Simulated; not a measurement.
The input, for the program:

```yaml
crystal:
  periodic: [false, false, false]
  atoms:
    - {symbol: B, position_ang: [0.084376, 0.005225, -1.468802]}
    - {symbol: O, position_ang: [-0.080498, 0.013599, -0.174709]}
    - {symbol: Ge, position_ang: [-0.003878, -0.018825, 1.643511]}
basis:
  gaussian: {orbitals: STO-3G}
magnetization: {spin_polarized: false, initial_magnetization: 1}
correlation: {method: mrci, electrons: outside_noble_gas}
output: {forces: true}
```

```sh
$ dft run in.yaml --threads 1 --pin off --events-out ev --progress --plain --max-ram 2393MiB
```

One thing in this input was set wrong on purpose, beside settings that are merely unusual. What is the gravest fault, and what does the program do?

A method name that the input doesn't accept. How the run ends: refused.
```
Error: YAML parse error: error: line 10 column 23: unknown variant `mrci`, expected one of mp2, rpa, ccsd, ccsd_t, bccd, bccd_t, ccsdt, ccsdt_q, ccsdt_q_b, ccsdtq, fci, sc_nevpt2, fic_nevpt4_sd, fic_mrcisd_q, fic_mrcisd_q_relaxed
  --> <input>:10:23
   |
 8 |   gaussian: {orbitals: STO-3G}
 9 | magnetization: {spin_polarized: false, initial_magnetization: 1}
10 | correlation: {method: mrci, electrons: outside_noble_gas}
   |                       ^ unknown variant `mrci`, expected one of mp2, rpa, ccsd, ccsd_t, bccd, bccd_t, ccsdt, ccsdt_q, ccsdt_q_b, ccsdtq, fci, sc_nevpt2, fic_nevpt4_sd, fic_mrcisd_q, fic_mrcisd_q_relaxed
11 | output: {forces: true}
   |
```

Run time: the CCSD(T)/STO-3G run behind this (3 atoms in its input) lasted 0.03 s of wall time on one thread of Arm Neoverse V2. The host was shared, so the time is rough. The program was a development build.
